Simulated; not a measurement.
## How the cohesive energy of rock-salt SrTe moves with the method

No measured value is used here.

```json
[
 {"level (code)": "LDA", "value (eV/atom)": "4.37", "cell (Å³/atom)": "34.74"},
 {"level (code)": "PBE", "value (eV/atom)": "3.76", "cell (Å³/atom)": "37.91"},
 {"level (code)": "PBEsol", "value (eV/atom)": "4.06", "cell (Å³/atom)": "36.05"},
 {"level (code)": "r²SCAN", "value (eV/atom)": "4.07", "cell (Å³/atom)": "37.69"},
 {"level (code)": "HSE06", "value (eV/atom)": "3.84", "cell (Å³/atom)": "37.51"},
 {"level (code)": "PBE0", "value (eV/atom)": "3.84", "cell (Å³/atom)": "37.50"}
]
```

Density-functional levels without +SOC have no spin–orbit coupling, which shifts binding energies of heavy elements. Each level is taken at its own relaxed cell. Cutoffs and k meshes differ between the levels. The program's density-functional and Hartree–Fock values are scalar-relativistic unless marked +SOC, with PAW data made under PBE.

The program is an electronic-structure code.
